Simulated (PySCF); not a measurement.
Species: C4H5O2 (doublet state).
Structure used (GFN2-xTB), in Å, numbered top down from 1:
```xyz
11
C4H5O2 angstrom
C      2.4984    0.0266    0.1609
C      1.3959    0.0459    0.8454
O      0.1116    0.2920    0.6838
C     -0.6012   -0.2359   -0.3602
C     -2.0564    0.1024   -0.2157
O     -0.0965   -0.8774   -1.2396
H      2.5561    0.3617   -0.8739
H      3.4271   -0.2876    0.6035
H     -2.2821    0.9530   -0.8575
H     -2.6589   -0.7403   -0.5450
H     -2.2884    0.3624    0.8124
```

The hyperfine couplings belong to this conformer and change with its torsions.

The species is `C(O[C]=C)(C)=O` [radical].

Method: UKS B3LYP, pcH-1 on C H O, non-relativistic, mean-field spin-orbit, GIAO in PySCF 2.14.0. The structure is a single GFN2-xTB conformer in the gas phase; no vibrational or solvent corrections. GFN2-xTB frequencies show an imaginary mode (42i cm⁻¹), so this geometry is no minimum at that level. A GFN2-xTB geometry isn't a minimum of the functional, and hyperfine couplings can be far from their values at a DFT geometry. No stability test was run, so a lower SCF solution isn't excluded.

Q: The isotropic 13C couplings are +442.6, +44.8, +26.6, +2.3 MHz. Assign them to C1; C2; C4; C5.

A: 
```
site  a_iso (MHz)  ρ(0) (bohr⁻³)                 position  distance from C2 (Å)  spin population  largest |T| (MHz)
  C1        +44.8        +0.0399           1 bond from C2                  1.30            -0.13               21.0
  C2       +442.6        +0.3937  largest spin population                  0.00            +0.92              132.7
  C4        +26.6        +0.0236          2 bonds from C2                  2.35            +0.03                9.0
  C5         +2.3        +0.0020          3 bonds from C2                  3.61             0.00                1.6
```

Q: Match the computed a_iso(17O) values -106.5, -2.3 MHz with the sites O3; O6.

A: 
```json
{"site": "O3", "a_iso (MHz)": "-106.5", "ρ(0) (bohr⁻³)": "+0.1756", "position": "1 bond from C2", "distance from C2 (Å)": "1.32", "spin population": "+0.03", "largest |T| (MHz)": "25.2"}
{"site": "O6", "a_iso (MHz)": "-2.3", "ρ(0) (bohr⁻³)": "+0.0038", "position": "3 bonds from C2", "distance from C2 (Å)": "2.73", "spin population": "+0.03", "largest |T| (MHz)": "12.6"}
```

Q: The isotropic 1H couplings, averaged over equivalent nuclei, are +155.0, +70.2, +1.8 MHz. Assign them to H7; H8; H9/H10/H11.

A: 
```json
{"site": "H7", "a_iso (MHz)": "+155.0", "ρ(0) (bohr⁻³)": "+0.0347", "position": "2 bonds from C2, on C1 of spin population -0.13", "distance from C2 (Å)": "2.10", "bound to": "C1", "spin population there": "-0.13", "largest |T| (MHz)": "6.6"}
{"site": "H8", "a_iso (MHz)": "+70.2", "ρ(0) (bohr⁻³)": "+0.0157", "position": "2 bonds from C2, on C1 of spin population -0.13", "distance from C2 (Å)": "2.07", "bound to": "C1", "spin population there": "-0.13", "largest |T| (MHz)": "13.3"}
{"site": "H9/H10/H11", "a_iso (MHz)": "+1.8", "ρ(0) (bohr⁻³)": "+0.0004", "position": "4 bonds from C2", "distance from C2 (Å)": "4.07", "bound to": "C5", "spin population there": "0.00", "largest |T| (MHz)": "2.7"}
```

ρ(0) is the spin density at the nucleus and T the dipolar tensor; entries for several nuclei are means. Largest spin populations (Mulliken): C2 (+0.92), C1 (-0.13) and H7 (+0.08). No atom but C2 exceeds +0.15. The positive populations add up to 1.13 and the negative ones to -0.13, together 2S = 1.

Class means assume fast exchange of nuclei equivalent by connectivity; if that motion is slow, each nucleus keeps its own coupling.

The PySCF run behind this (11 atoms in its input) needed 44 s (wall time) on one thread of Arm Neoverse N1, with a peak memory of 0.69 GiB. The host was shared with other jobs, which can slow a run.
